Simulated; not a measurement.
**C2H7Al: molecular dynamics**

Purpose: to follow the molecule's vibrations and see whether its bonds hold. The start is relaxed first. Runs: 250 steps of 0.5 fs at constant energy, with velocities drawn for 100 K; 40 steps of 2.5 fs under a Langevin thermostat at 300 K.

All numbers below are computed with an electronic-structure code (RKS revPBE-D4/def2-SVP).

### Step 1. The starting structure

Bond lengths: Al1–C2 1.970 Å, C2–H3 1.110 Å, C2–H4 1.110 Å, C2–H5 1.110 Å, Al1–H6 1.560 Å, Al1–C7 1.970 Å, C7–H8 1.110 Å, C7–H9 1.110 Å, C7–H10 1.110 Å. Angles (14 of 15 angles, heavy atoms first): C2–Al1–C7 120.0°, Al1–C2–H3 109.5°, Al1–C2–H4 109.5°, Al1–C2–H5 109.5°, C2–Al1–H6 120.0°, H6–Al1–C7 120.0°, Al1–C7–H8 109.5°, Al1–C7–H9 109.5°, Al1–C7–H10 109.5°, H3–C2–H4 109.4°, H3–C2–H5 109.4°, H4–C2–H5 109.4°, H8–C7–H9 109.4°, H8–C7–H10 109.4°.

Coordinates:

```xyz
10

Al    0.0000    0.0000    0.0000
C     0.0000    0.0000    1.9700
H    -0.9996   -0.3092    2.3405
H     0.7676   -0.7111    2.3405
H     0.2320    1.0203    2.3405
H     1.3510    0.0000   -0.7800
C    -1.7060    0.0000   -0.9850
H    -2.2662   -0.9305   -0.7558
H    -2.3102    0.8797   -0.6796
H    -1.5043    0.0508   -2.0753
```

### Step 2. Relaxing the start

input.yaml

```yaml
crystal:
  periodic: [false, false, false]
  atoms:
    - { symbol: Al, position_ang: [0.0, 0.0, 0.0] }
    - { symbol: C, position_ang: [0.0, 0.0, 1.97] }
    - { symbol: H, position_ang: [-0.9996, -0.3092, 2.3405] }
    - { symbol: H, position_ang: [0.7676, -0.7111, 2.3405] }
    - { symbol: H, position_ang: [0.232, 1.0203, 2.3405] }
    - { symbol: H, position_ang: [1.351, 0.0, -0.78] }
    - { symbol: C, position_ang: [-1.706, 0.0, -0.985] }
    - { symbol: H, position_ang: [-2.2662, -0.9305, -0.7558] }
    - { symbol: H, position_ang: [-2.3102, 0.8797, -0.6796] }
    - { symbol: H, position_ang: [-1.5043, 0.0508, -2.0753] }
basis:
  gaussian: { orbitals: def2-SVP }
hamiltonian:
  xc: revpbe
  dispersion: d4
relax:
  f_tol: 0.02
  max_steps: 40
output:
  orbitals: {}
```

Launch:

```console
dft run input.yaml --threads 2 --pin off --max-ram 3072MiB --backend cpu --events-out ev --progress --plain --runs-dir out
```

The log of the run (excerpt; [...] marks lines left out):

```text
Warning: RAYON_NUM_THREADS=2 ignored (pool sized by the plan → 2); use --threads N
[...]
Functional definition: revPBE
[...]
915 factors; their error is unknown
[...]
mean field -8779.30768712 eV, -322.6336066732 hartree, gradient 4.3e-5 eV, S^2 0.000000; 0 other end points of the search recorded, 0 dependent functions left out
[...]
reference -8779.30773341 eV, -322.6336083742 hartree; 16, 16 occupied and 65, 65 virtual orbitals, 915 factors
relax step   1: F+E_penalty+E_count = -8779.73102813 eV  Δ(F+E_penalty+E_count) = +0.000e0 eV  max|allowed force component| = 6.040e-1 eV/Å  Δτ_max = 0.0000 Å  (24 SCF iters, accepted)
[...]
relax step   3: F+E_penalty+E_count = -8779.78206516 eV  Δ(F+E_penalty+E_count) = -2.721e-3 eV  max|allowed force component| = 3.523e-2 eV/Å  Δτ_max = 0.0212 Å  (27 SCF iters, accepted)
[...]
relax step   4: F+E_penalty+E_count = -8779.78229884 eV  Δ(F+E_penalty+E_count) = -2.337e-4 eV  max|allowed force component| = 8.305e-3 eV/Å  Δτ_max = 0.0110 Å  (26 SCF iters, accepted)
915 factors; their error is unknown
mean field -8779.36377096 eV, -322.6356677163 hartree, gradient 1.8e-5 eV, S^2 0.000000; 1 other end points of the search recorded, 0 dependent functions left out
[...]
reference -8779.36381747 eV, -322.6356694256 hartree; 16, 16 occupied and 65, 65 virtual orbitals, 915 factors
Total energy: -8779.78234535 eV, -322.6510500415 hartree
Atom 0 at     0.001064    -0.006750    -0.004211 Å, force     0.005619     0.000076    -0.004735 eV/Å
Atom 1 at     0.001460    -0.010508     1.972104 Å, force    -0.008305     0.003326    -0.000058 eV/Å
Atom 2 at    -0.985966    -0.268148     2.410104 Å, force     0.003187     0.000745     0.000251 eV/Å
Atom 3 at     0.758029    -0.709399     2.390784 Å, force    -0.001830    -0.000690    -0.005140 eV/Å
Atom 4 at     0.274120     0.998612     2.358271 Å, force     0.002327    -0.003407    -0.006100 eV/Å
Atom 5 at     1.411149     0.009763    -0.782994 Å, force    -0.006646     0.001034     0.006742 eV/Å
Atom 6 at    -1.697599    -0.000930    -1.014432 Å, force    -0.001164     0.000829     0.003770 eV/Å
Atom 7 at    -2.279264    -0.927995    -0.808601 Å, force     0.001898     0.000677    -0.000045 eV/Å
Atom 8 at    -2.350200     0.840937    -0.691185 Å, force     0.000986    -0.002211     0.001020 eV/Å
Atom 9 at    -1.568492     0.074417    -2.114041 Å, force     0.003927    -0.000379     0.004295 eV/Å
Dipole moment:    -0.133887    -0.000196     0.075665 e Å
```

Run time: 5.3 s. Hardware: 2 threads of Arm Neoverse V1, shared host; peak memory 0.11 GiB.

The steps of the relaxation:

```
step  energy from step 1 (eV)  largest force component (eV/Å)
   1                   0.0000                          0.6040
   2                  -0.0483                          0.1680
   3                  -0.0510                          0.0352
   4                  -0.0513                          0.0083
```

Step 1 is the start.

After: Bond lengths: Al1–C2 1.976 Å, C2–H3 1.111 Å, C2–H4 1.112 Å, C2–H5 1.114 Å, Al1–H6 1.611 Å, Al1–C7 1.976 Å, C7–H8 1.114 Å, C7–H9 1.113 Å, C7–H10 1.110 Å. Angles (14 of 15 angles, heavy atoms first): C2–Al1–C7 120.8°, Al1–C2–H3 113.2°, Al1–C2–H4 112.2°, Al1–C2–H5 110.2°, C2–Al1–H6 118.9°, H6–Al1–C7 120.3°, Al1–C7–H8 110.6°, Al1–C7–H9 111.0°, Al1–C7–H10 114.0°, H3–C2–H4 108.1°, H3–C2–H5 106.9°, H4–C2–H5 105.8°, H8–C7–H9 105.6°, H8–C7–H10 107.5°.

### Step 3. Run 1

250 steps of 0.5 fs at constant energy, with velocities drawn for 100 K, from the relaxed start. H is given a mass of 3.016 u.

input.yaml

```yaml
crystal:
  periodic: [false, false, false]
  atoms:
    - { symbol: Al, position_ang: [0.001064, -0.00675, -0.004211] }
    - { symbol: C, position_ang: [0.00146, -0.010508, 1.972104] }
    - { symbol: H, position_ang: [-0.985966, -0.268148, 2.410104] }
    - { symbol: H, position_ang: [0.758029, -0.709399, 2.390784] }
    - { symbol: H, position_ang: [0.27412, 0.998612, 2.358271] }
    - { symbol: H, position_ang: [1.411149, 0.009763, -0.782994] }
    - { symbol: C, position_ang: [-1.697599, -0.00093, -1.014432] }
    - { symbol: H, position_ang: [-2.279264, -0.927995, -0.808601] }
    - { symbol: H, position_ang: [-2.3502, 0.840937, -0.691185] }
    - { symbol: H, position_ang: [-1.568492, 0.074417, -2.114041] }
basis:
  gaussian: { orbitals: def2-SVP }
hamiltonian:
  xc: revpbe
  dispersion: d4
md:
  timestep: 0.5
  n_steps: 250
  ensemble: nve
  temperature: 100.0
  initial_velocities: maxwell_boltzmann
  seed: 507397
  masses: [{ species: H, mass: 3.016 }]
```

Launch:

```console
dft run input.yaml --threads 2 --pin off --max-ram 3072MiB --backend cpu --events-out ev --progress --plain --runs-dir out
```

The log of the run (excerpt; [...] marks lines left out):

```text
Warning: RAYON_NUM_THREADS=2 ignored (pool sized by the plan → 2); use --threads N
[...]
[... 1 set-up line as earlier in the session ...]
[...]
915 factors; their error is unknown
[...]
mean field -8779.36377083 eV, -322.6356677113 hartree, gradient 4.3e-5 eV, S^2 0.000000; 0 other end points of the search recorded, 0 dependent functions left out
[...]
reference -8779.36381734 eV, -322.6356694206 hartree; 16, 16 occupied and 65, 65 virtual orbitals, 915 factors
md step     0: t =     0.00 fs  T =   100.0 K  F+E_penalty+E_count = -8779.78229872 eV  E_kin = 0.103408 eV  conserved = -8779.67889072 eV  (24 SCF iters)
[...]
md step    18: t =     9.00 fs  T =    62.9 K  F+E_penalty+E_count = -8779.74391320 eV  E_kin = 0.065075 eV  conserved = -8779.67883844 eV  (28 SCF iters)
[...]
md step    36: t =    18.00 fs  T =    57.2 K  F+E_penalty+E_count = -8779.73801353 eV  E_kin = 0.059159 eV  conserved = -8779.67885441 eV  (21 SCF iters)
[...]
md step    54: t =    27.00 fs  T =    58.9 K  F+E_penalty+E_count = -8779.73975647 eV  E_kin = 0.060937 eV  conserved = -8779.67881910 eV  (28 SCF iters)
[...]
md step    72: t =    36.00 fs  T =    76.8 K  F+E_penalty+E_count = -8779.75826137 eV  E_kin = 0.079424 eV  conserved = -8779.67883785 eV  (28 SCF iters)
md step    73: t =    36.50 fs  T =    74.8 K  F+E_penalty+E_count = -8779.75611892 eV  E_kin = 0.077306 eV  conserved = -8779.67881274 eV  (21 SCF iters)
md step    74: t =    37.00 fs  T =    71.4 K  F+E_penalty+E_count = -8779.75263357 eV  E_kin = 0.073856 eV  conserved = -8779.67877775 eV  (21 SCF iters)
```

### Step 4. The log goes on: dynamics from the start

Output, continued (excerpt; [...] marks lines left out):

```text
md step    75: t =    37.50 fs  T =    67.3 K  F+E_penalty+E_count = -8779.74835605 eV  E_kin = 0.069618 eV  conserved = -8779.67873842 eV  (21 SCF iters)
[...]
md step    99: t =    49.50 fs  T =    32.4 K  F+E_penalty+E_count = -8779.71214511 eV  E_kin = 0.033502 eV  conserved = -8779.67864286 eV  (21 SCF iters)
[...]
md step   123: t =    61.50 fs  T =    60.9 K  F+E_penalty+E_count = -8779.74182591 eV  E_kin = 0.063023 eV  conserved = -8779.67880276 eV  (21 SCF iters)
[...]
md step   147: t =    73.50 fs  T =    43.4 K  F+E_penalty+E_count = -8779.72349439 eV  E_kin = 0.044867 eV  conserved = -8779.67862758 eV  (21 SCF iters)
[...]
md step   171: t =    85.50 fs  T =    47.1 K  F+E_penalty+E_count = -8779.72741976 eV  E_kin = 0.048691 eV  conserved = -8779.67872851 eV  (21 SCF iters)
md step   172: t =    86.00 fs  T =    50.7 K  F+E_penalty+E_count = -8779.73116915 eV  E_kin = 0.052403 eV  conserved = -8779.67876664 eV  (21 SCF iters)
```

### Step 5. The output, continued: dynamics from the start

The log, continued (excerpt; [...] marks lines left out):

```text
md step   173: t =    86.50 fs  T =    53.6 K  F+E_penalty+E_count = -8779.73422470 eV  E_kin = 0.055423 eV  conserved = -8779.67880149 eV  (21 SCF iters)
[...]
md step   192: t =    96.00 fs  T =    59.0 K  F+E_penalty+E_count = -8779.73986875 eV  E_kin = 0.061020 eV  conserved = -8779.67884902 eV  (21 SCF iters)
[...]
md step   211: t =   105.50 fs  T =    74.6 K  F+E_penalty+E_count = -8779.75601779 eV  E_kin = 0.077153 eV  conserved = -8779.67886460 eV  (28 SCF iters)
[...]
md step   230: t =   115.00 fs  T =    73.8 K  F+E_penalty+E_count = -8779.75513353 eV  E_kin = 0.076320 eV  conserved = -8779.67881317 eV  (28 SCF iters)
[...]
md step   249: t =   124.50 fs  T =    50.0 K  F+E_penalty+E_count = -8779.73051921 eV  E_kin = 0.051718 eV  conserved = -8779.67880145 eV  (28 SCF iters)
[...]
Atom 0 at     0.013121    -0.037853     0.006026 Å, force    -0.228348    -0.202766    -0.350421 eV/Å
Atom 1 at    -0.009680    -0.006289     1.941537 Å, force    -0.219230    -0.231826     0.088867 eV/Å
Atom 2 at    -0.938032    -0.457000     2.372810 Å, force     0.343490     0.117254     0.035092 eV/Å
Atom 3 at     0.907758    -0.440151     2.374907 Å, force     0.011596    -0.196224     0.223397 eV/Å
Atom 4 at     0.005452     1.062286     2.204869 Å, force    -0.100896     0.446077     0.310965 eV/Å
Atom 5 at     1.414153    -0.220805    -0.734245 Å, force     0.129569     0.043349    -0.174363 eV/Å
Atom 6 at    -1.695840     0.057004    -0.976795 Å, force     0.281140    -0.700907    -0.637891 eV/Å
Atom 7 at    -2.219999    -0.936371    -0.901909 Å, force     0.189082     0.243695     0.009459 eV/Å
Atom 8 at    -2.411443     0.789545    -0.605897 Å, force    -0.411973     0.522692     0.371421 eV/Å
Atom 9 at    -1.569019     0.251415    -2.067935 Å, force     0.005571    -0.041345     0.123474 eV/Å
Dipole moment:    -0.121556     0.045636     0.061097 e Å
```

Run time: 4.2 min. Hardware: 2 threads of Arm Neoverse V1, shared host; peak memory 0.11 GiB.

### Step 6. Frames and traces

One step in 13; energies are changes from step 0:

```csv
time (fs),T (K),potential energy change (meV/atom),total energy change (meV/atom)
0.0,100,0.0,0.00
6.5,54,4.8,0.02
13.0,25,7.8,0.03
19.5,49,5.3,0.01
26.0,56,4.6,0.01
32.5,51,5.1,0.02
39.0,56,4.6,0.02
45.5,56,4.6,0.01
52.0,48,5.4,0.01
58.5,49,5.3,0.02
65.0,39,6.4,0.02
71.5,55,4.6,0.01
78.0,72,2.9,0.01
84.5,40,6.2,0.02
91.0,25,7.8,0.03
97.5,55,4.7,0.01
104.0,67,3.4,0.01
110.5,48,5.4,0.03
117.0,53,4.9,0.02
123.5,61,4.1,0.00
125.0,43,5.9,0.01
```

time (fs), T (K) and a bar:
```
      0.0        100 ##############################
      5.5         50 ##########
     11.0         45 ########
     16.5         50 ##########
     21.5         31 ##
     27.0         59 #############
     32.5         51 ##########
     38.0         63 ###############
     43.5         65 ################
     49.0         31 ##
     54.5         45 ########
     60.0         59 ##############
     65.0         39 #####
     70.5         60 ##############
     76.0         57 #############
     81.5         47 #########
     87.0         55 ############
     92.5         26 
     98.0         51 ##########
    103.5         62 ###############
    108.5         48 #########
    114.0         78 #####################
    119.5         46 ########
    125.0         43 #######
```

Maxima of the velocity power spectrum (cm⁻¹, relative height; resolution about 530 cm⁻¹): 470 (100), 1870 (87).

### Step 7. Frames from the trajectory

Positions (Å) and forces (eV/Å):

```xyz
10
time_fs=15.5 T=38 dE=0.0641
Al    0.024   -0.026   -0.009   -0.334    0.246   -0.064
C    -0.025   -0.017    1.996    0.520    0.379   -0.753
H    -0.991   -0.284    2.437   -0.389   -0.106    0.199
H     0.772   -0.652    2.415    0.119   -0.288    0.153
H     0.246    1.015    2.326   -0.151   -0.017   -0.002
H     1.422    0.027   -0.813    0.011   -0.059    0.128
C    -1.694    0.021   -1.034    0.041    0.714    0.570
H    -2.220   -0.902   -0.779   -0.426   -0.669    0.152
H    -2.381    0.834   -0.667    0.316   -0.222   -0.020
H    -1.699    0.090   -2.129    0.292    0.024   -0.363
10
time_fs=31.0 T=42 dE=0.0601
Al    0.022   -0.027   -0.020   -0.162    0.094    0.002
C    -0.018   -0.019    1.961    0.296    0.536   -0.115
H    -0.963   -0.291    2.431   -0.750   -0.240    0.076
H     0.745   -0.648    2.452    0.330   -0.012   -0.002
H     0.152    1.039    2.303    0.160   -0.261   -0.097
H     1.445    0.001   -0.768    0.010   -0.027   -0.008
C    -1.699    0.020   -1.016    0.175    1.065    0.706
H    -2.211   -0.907   -0.764   -0.509   -0.725    0.098
H    -2.357    0.848   -0.595    0.412   -0.497   -0.342
H    -1.654    0.111   -2.108    0.038    0.068   -0.317
10
time_fs=47.0 T=41 dE=0.0609
Al    0.013   -0.021   -0.027    0.556   -0.177    0.448
C    -0.028   -0.017    1.945    0.576    0.678   -0.121
H    -1.013   -0.337    2.313   -0.222   -0.087    0.329
H     0.795   -0.591    2.427   -0.176   -0.117   -0.030
H     0.151    1.050    2.278   -0.235   -0.413   -0.071
H     1.467   -0.050   -0.730   -0.126    0.045   -0.117
C    -1.686    0.000   -0.962   -0.512    1.096    0.005
H    -2.268   -0.917   -0.800   -0.218   -0.346    0.071
H    -2.328    0.861   -0.571    0.434   -0.655   -0.253
H    -1.575    0.154   -2.049   -0.077   -0.023   -0.261
10
time_fs=62.5 T=56 dE=0.0457
Al    0.035   -0.029   -0.008   -0.241   -0.117   -0.461
C    -0.026    0.009    1.924    0.255    0.213    0.740
H    -1.001   -0.371    2.294   -0.021    0.016    0.064
H     0.786   -0.603    2.394   -0.188    0.261   -0.028
H     0.075    1.068    2.306    0.023   -0.484   -0.089
H     1.435   -0.074   -0.786    0.056    0.022   -0.071
C    -1.700    0.002   -0.962   -0.261    0.469    0.108
H    -2.318   -0.921   -0.834    0.175    0.123    0.006
H    -2.330    0.852   -0.545    0.344   -0.493   -0.289
H    -1.567    0.177   -2.052   -0.142   -0.011    0.020
10
time_fs=78.0 T=72 dE=0.0292
Al    0.043   -0.045   -0.015   -0.256    0.173   -0.248
C    -0.024    0.027    1.961    0.044   -0.303    0.207
H    -0.993   -0.394    2.329    0.165    0.063   -0.085
H     0.797   -0.571    2.434   -0.169    0.221   -0.049
H     0.033    1.061    2.378    0.086   -0.096   -0.121
H     1.413   -0.086   -0.879   -0.049   -0.038    0.179
C    -1.696    0.025   -0.984   -0.182   -0.439    0.015
H    -2.295   -0.923   -0.845    0.301    0.341   -0.011
H    -2.336    0.825   -0.553   -0.027    0.076    0.033
H    -1.638    0.197   -2.081    0.087    0.002    0.080
10
time_fs=94.0 T=42 dE=0.0603
Al    0.028   -0.048   -0.038   -0.019    0.186    0.627
C    -0.017    0.017    1.996   -0.016   -0.461   -0.537
H    -0.980   -0.419    2.362    0.211    0.094   -0.011
H     0.824   -0.500    2.512   -0.080   -0.144   -0.165
H     0.035    1.049    2.382   -0.123    0.425   -0.027
H     1.392   -0.124   -0.872    0.136   -0.047    0.031
C    -1.690    0.045   -0.998    0.144   -1.000   -0.098
H    -2.227   -0.937   -0.833    0.164    0.410   -0.112
H    -2.332    0.806   -0.559   -0.525    0.562    0.341
H    -1.652    0.217   -2.091    0.107   -0.025   -0.050
10
time_fs=109.5 T=44 dE=0.0585
Al    0.015   -0.037   -0.018    0.189   -0.165    0.027
C     0.002    0.004    1.962   -0.524   -0.732   -0.139
H    -0.930   -0.426    2.403    0.001    0.011   -0.216
H     0.830   -0.504    2.485    0.318    0.063   -0.039
H    -0.021    1.050    2.274    0.173    0.763    0.297
H     1.423   -0.187   -0.811   -0.133    0.039    0.058
C    -1.700    0.057   -0.994    0.706   -1.276   -0.255
H    -2.203   -0.943   -0.852    0.131    0.372   -0.087
H    -2.357    0.791   -0.561   -0.805    0.851    0.383
H    -1.598    0.219   -2.085   -0.055    0.073   -0.029
10
time_fs=125.0 T=43 dE=0.0592
Al    0.013   -0.038    0.006   -0.228   -0.203   -0.350
C    -0.010   -0.006    1.942   -0.219   -0.232    0.089
H    -0.938   -0.457    2.373    0.344    0.117    0.035
H     0.908   -0.440    2.375    0.012   -0.196    0.223
H     0.005    1.062    2.205   -0.101    0.446    0.311
H     1.414   -0.221   -0.734    0.130    0.043   -0.174
C    -1.696    0.057   -0.977    0.281   -0.701   -0.638
H    -2.220   -0.936   -0.902    0.189    0.244    0.009
H    -2.411    0.789   -0.606   -0.412    0.523    0.371
H    -1.569    0.251   -2.068    0.006   -0.041    0.123
```

Reading of run 1. The temperature starts at 100 K and averages 52 K in the second half, where it ranges from 23 to 78 K. About half is expected from a start at a minimum: kinetic energy passes into potential energy until both shares match. The total energy strays from its start by at most 0.03 meV/atom, 0.6 % of the mean kinetic energy, so a step of 0.5 fs is short enough over this time. The bonding pattern survives the run.

### Step 8. Run 2

40 steps of 2.5 fs under a Langevin thermostat at 300 K, starting from the last frame of an earlier run, with new velocities.

input.yaml

```yaml
crystal:
  periodic: [false, false, false]
  atoms:
    - { symbol: Al, position_ang: [0.013121, -0.037853, 0.006026] }
    - { symbol: C, position_ang: [-0.00968, -0.006289, 1.941537] }
    - { symbol: H, position_ang: [-0.938032, -0.457, 2.37281] }
    - { symbol: H, position_ang: [0.907758, -0.440151, 2.374907] }
    - { symbol: H, position_ang: [0.005452, 1.062286, 2.204869] }
    - { symbol: H, position_ang: [1.414153, -0.220805, -0.734245] }
    - { symbol: C, position_ang: [-1.69584, 0.057004, -0.976795] }
    - { symbol: H, position_ang: [-2.219999, -0.936371, -0.901909] }
    - { symbol: H, position_ang: [-2.411443, 0.789545, -0.605897] }
    - { symbol: H, position_ang: [-1.569019, 0.251415, -2.067935] }
basis:
  gaussian: { orbitals: def2-SVP }
hamiltonian:
  xc: revpbe
  dispersion: d4
md:
  timestep: 2.5
  n_steps: 40
  ensemble: nvt_langevin
  temperature: 300.0
  initial_velocities: maxwell_boltzmann
  seed: 645693
  friction: 0.005
```

Launch:

```console
dft run input.yaml --threads 2 --pin off --max-ram 3072MiB --backend cpu --events-out ev --progress --plain --runs-dir out
```

The log of the run (excerpt; [...] marks lines left out):

```text
Warning: RAYON_NUM_THREADS=2 ignored (pool sized by the plan → 2); use --threads N
[...]
[... 1 set-up line as earlier in the session ...]
[...]
915 factors; their error is unknown
[...]
mean field -8779.29944152 eV, -322.6333036529 hartree, gradient 4.2e-5 eV, S^2 0.000000; 0 other end points of the search recorded, 0 dependent functions left out
[...]
reference -8779.29948758 eV, -322.6333053457 hartree; 16, 16 occupied and 65, 65 virtual orbitals, 915 factors
md step     0: t =     0.00 fs  T =   270.0 K  F+E_penalty+E_count = -8779.72309284 eV  E_kin = 0.349002 eV  (24 SCF iters)
[...]
md step    10: t =    25.00 fs  T =   278.3 K  F+E_penalty+E_count = -8779.57938312 eV  E_kin = 0.359718 eV  (26 SCF iters, 7 dispersion substeps)
[...]
md step    20: t =    50.00 fs  T =   487.3 K  F+E_penalty+E_count = -8779.53128009 eV  E_kin = 0.629833 eV  (26 SCF iters, 7 dispersion substeps)
[...]
Total energy: -8772.70856605 eV, -322.3910934468 hartree
Atom 0 at    -0.063000     0.252094    -0.080446 Å, force     0.354122    -0.180374    -0.580008 eV/Å
Atom 1 at     0.639940     0.709339     1.661954 Å, force     3.860228    -1.734736     1.016645 eV/Å
Atom 2 at     0.213876     1.153922     2.569929 Å, force    -0.067386     0.221866     0.294211 eV/Å
Atom 3 at    -0.490228    -4.426912     3.549994 Å, force     0.007594     0.054688    -0.030985 eV/Å
Atom 4 at     1.958644     0.196544     1.996790 Å, force    -3.770928     1.521415    -0.937890 eV/Å
Atom 5 at     1.089757    -0.127903    -1.198266 Å, force    -0.407036     0.128004     0.357390 eV/Å
Atom 6 at    -1.954061     0.312259    -0.618040 Å, force    -0.287758    -0.726542     0.125956 eV/Å
Atom 7 at    -2.076724    -0.505523    -1.366312 Å, force     0.227674     0.483460    -0.594052 eV/Å
Atom 8 at    -2.775747    -0.003797     0.060188 Å, force     0.221201     0.523360     0.543815 eV/Å
Atom 9 at    -2.180542     1.322464    -1.033198 Å, force    -0.137711    -0.291142    -0.195084 eV/Å
Dipole moment:    -0.086460     0.511563    -0.106695 e Å
```

It took 47 s on 2 threads of Arm Neoverse V1, shared host; peak memory 0.14 GiB.

(Continued in part 2 of 2.)
